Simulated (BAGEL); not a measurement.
# Si2H4Cl (SMILES [SiH2][SiH2]Cl) at UHF/6-31G(d) (density fitting with qzvpp-jkfit, spherical functions)

Aim: the vertical electron affinity of Si2H4Cl at UHF/6-31G* (density fitting with qzvpp-jkfit, spherical functions), from 2 runs. 

The calculation is run with BAGEL 1.2.2.

**1. The structure to begin with**

The species is Si2H4Cl (7 atoms), meant as a doublet with charge 0. As SMILES, `[SiH2][SiH2]Cl`. The coordinates come from a PBE0-D4/def2-TZVP relaxation. This is one conformer, not always the lowest.

Bond lengths: Si1–Si2 2.324 Å, Si2–Cl3 2.062 Å, Si1–H4 1.487 Å, Si1–H5 1.489 Å, Si2–H6 1.484 Å, Si2–H7 1.486 Å. Angles: Si1–Si2–Cl3 108.2°, Si1–Si2–H6 110.2°, Si1–Si2–H7 113.9°, Cl3–Si2–H6 108.4°, Cl3–Si2–H7 107.1°, Si2–Si1–H4 113.9°, Si2–Si1–H5 113.5°, H6–Si2–H7 108.9°, H4–Si1–H5 110.7°.

**2. A single-point energy at UHF/6-31G(d) (density fitting with qzvpp-jkfit, spherical functions)**

calc.json

```json
{ "bagel": [

{
  "title": "molecule",
  "basis": "6-31gs.json",
  "df_basis": "qzvpp-jkfit",
  "angstrom": true,
  "geometry": [
    { "atom": "Si", "xyz": [      -1.304600,       0.197100,      -0.490100 ] },
    { "atom": "Si", "xyz": [       0.776300,      -0.077600,       0.507200 ] },
    { "atom": "Cl", "xyz": [       0.893700,      -2.004700,       1.231800 ] },
    { "atom": "H", "xyz": [      -1.568700,      -0.750400,      -1.605500 ] },
    { "atom": "H", "xyz": [      -1.580900,       1.597700,      -0.913100 ] },
    { "atom": "H", "xyz": [       0.925300,       0.861100,       1.647000 ] },
    { "atom": "H", "xyz": [       1.920200,       0.108800,      -0.423000 ] }
  ]
},

{ "title": "uhf", "nopen": 1 },

{ "title": "print", "file": "orbitals.molden", "orbitals": true }

]}
```

The basis set 6-31G* is read from a file made from the Basis Set Exchange's data (not shown).

Started as:

```
$ BAGEL_NUM_THREADS=1 BAGEL calc.json > calc.out
```

The log of the run:

```text
* using 1 threads per process

  ===============================================================
  ===============================================================

  *** Geometry ***

  { "atom" : "Si", "xyz" : [     -2.465337,      0.372465,     -0.926155 ] },
  { "atom" : "Si", "xyz" : [      1.466994,     -0.146643,      0.958469 ] },
  { "atom" : "Cl", "xyz" : [      1.688848,     -3.788334,      2.327765 ] },
  { "atom" : "H", "xyz" : [     -2.964413,     -1.418050,     -3.033955 ] },
  { "atom" : "H", "xyz" : [     -2.987468,      3.019215,     -1.725509 ] },
  { "atom" : "H", "xyz" : [      1.748564,      1.627243,      3.112379 ] },
  { "atom" : "H", "xyz" : [      3.628652,      0.205602,     -0.799354 ] },

  Number of auxiliary basis functions:      456

  Since a DF basis is specified, we compute 2- and 3-index integrals:
    o Being stored without compression. Storage requirement is 0.014 GB

  Number of basis functions:       62
  Number of electrons      :       49

    * METHOD: MOLECULE                             0.72

  *** Open-shell HF ***

  === Nuclear Repulsion ===
   181.6274829983

      * DIIS with orbital gradients will be used.

  === UHF iteration (6-31gs.json) ===
      0      -1039.57128247          0.01952739           0.28
      1      -1039.63381905          0.00701587           0.33
      2      -1039.64174421          0.00262544           0.36
      3      -1039.64298462          0.00091764           0.24
      4      -1039.64331188          0.00022808           0.43
      5      -1039.64335753          0.00006489           0.45
      6      -1039.64336356          0.00002432           0.20
      7      -1039.64336477          0.00001144           0.29
      8      -1039.64336511          0.00000360           0.34
      9      -1039.64336513          0.00000115           0.32
     10      -1039.64336513          0.00000040           0.36
     11      -1039.64336513          0.00000012           0.28
     12      -1039.64336513          0.00000005           0.35
     13      -1039.64336513          0.00000003           0.43
     14      -1039.64336513          0.00000002           0.49
     15      -1039.64336513          0.00000001           0.40
    * SCF iteration converged.

    * S^2 (UHF) is 0.7572

    * Permanent dipole moment:
           (    0.144877,    -0.696610,     0.276598) a.u.

    * METHOD: UHF                                  6.28

    * METHOD: PRINT                                0.03

  ===============================================================
```

Run time: 8.2 s. Hardware: 1 thread of Intel Xeon at 2.50GHz (Skylake/Cascade Lake), shared host.

**3. The singlet anion**

job.json

```json
{ "bagel": [

{
  "title": "molecule",
  "basis": "6-31gs.json",
  "df_basis": "qzvpp-jkfit",
  "angstrom": true,
  "geometry": [
    { "atom": "Si", "xyz": [      -1.304600,       0.197100,      -0.490100 ] },
    { "atom": "Si", "xyz": [       0.776300,      -0.077600,       0.507200 ] },
    { "atom": "Cl", "xyz": [       0.893700,      -2.004700,       1.231800 ] },
    { "atom": "H", "xyz": [      -1.568700,      -0.750400,      -1.605500 ] },
    { "atom": "H", "xyz": [      -1.580900,       1.597700,      -0.913100 ] },
    { "atom": "H", "xyz": [       0.925300,       0.861100,       1.647000 ] },
    { "atom": "H", "xyz": [       1.920200,       0.108800,      -0.423000 ] }
  ]
},

{ "title": "hf", "charge": -1 },

{ "title": "print", "file": "orbitals.molden", "orbitals": true }

]}
```

The basis set 6-31G* is read from a file made from the Basis Set Exchange's data (not shown).

Started as:

```
$ BAGEL_NUM_THREADS=1 BAGEL job.json > job.out
```

The log of the run:

```text
* using 1 threads per process

  ===============================================================
  ===============================================================

  *** Geometry ***

  { "atom" : "Si", "xyz" : [     -2.465337,      0.372465,     -0.926155 ] },
  { "atom" : "Si", "xyz" : [      1.466994,     -0.146643,      0.958469 ] },
  { "atom" : "Cl", "xyz" : [      1.688848,     -3.788334,      2.327765 ] },
  { "atom" : "H", "xyz" : [     -2.964413,     -1.418050,     -3.033955 ] },
  { "atom" : "H", "xyz" : [     -2.987468,      3.019215,     -1.725509 ] },
  { "atom" : "H", "xyz" : [      1.748564,      1.627243,      3.112379 ] },
  { "atom" : "H", "xyz" : [      3.628652,      0.205602,     -0.799354 ] },

  Number of auxiliary basis functions:      456

  Since a DF basis is specified, we compute 2- and 3-index integrals:
    o Being stored without compression. Storage requirement is 0.014 GB

  Number of basis functions:       62
  Number of electrons      :       49

    * METHOD: MOLECULE                             0.73

  *** RHF ***

  === Nuclear Repulsion ===
   181.6274829983

      * DIIS with orbital gradients will be used.

  === RHF iteration (6-31gs.json) ===
      0      -1039.59033433          0.00901713           0.13
      1      -1039.63984778          0.00302846           0.12
      2      -1039.64520972          0.00095352           0.11
      3      -1039.64589584          0.00012580           0.14
      4      -1039.64591672          0.00004161           0.13
      5      -1039.64592043          0.00001345           0.09
      6      -1039.64592096          0.00000500           0.15
      7      -1039.64592103          0.00000163           0.08
      8      -1039.64592103          0.00000051           0.10
      9      -1039.64592103          0.00000018           0.16
     10      -1039.64592103          0.00000006           0.12
     11      -1039.64592103          0.00000002           0.18
     12      -1039.64592103          0.00000001           0.22
    * SCF iteration converged.

    * Permanent dipole moment:
           (   -1.972649,     0.520010,    -0.667516) a.u.

    * METHOD: HF                                   2.31

    * METHOD: PRINT                                0.02

  ===============================================================
```

Wall time 3.9 s (1 thread of Intel Xeon at 2.50GHz (Skylake/Cascade Lake), shared host).

**4. Results**

At UHF/6-31G* (density fitting with qzvpp-jkfit, spherical functions):

| quantity | value |
| --- | --- |
| doublet Si2H4Cl: total energy | -1039.64337 Eh |
| doublet Si2H4Cl: dipole moment | 1.94 D |
| doublet Si2H4Cl: ⟨S²⟩ | 0.757 |
| singlet anion: total energy | -1039.64592 Eh |
| singlet anion: HOMO energy | -1.00 eV |
| singlet anion: LUMO energy | 7.61 eV |
| singlet anion: HOMO–LUMO gap (to an unbound level, set by the basis) | 8.61 eV |
| vertical electron affinity (to the singlet anion) | 0.070 eV |

What this shows: At fixed nuclei the extra electron is bound by 0.07 eV (6.7 kJ/mol). The basis has no diffuse functions, so the error can pass this value.
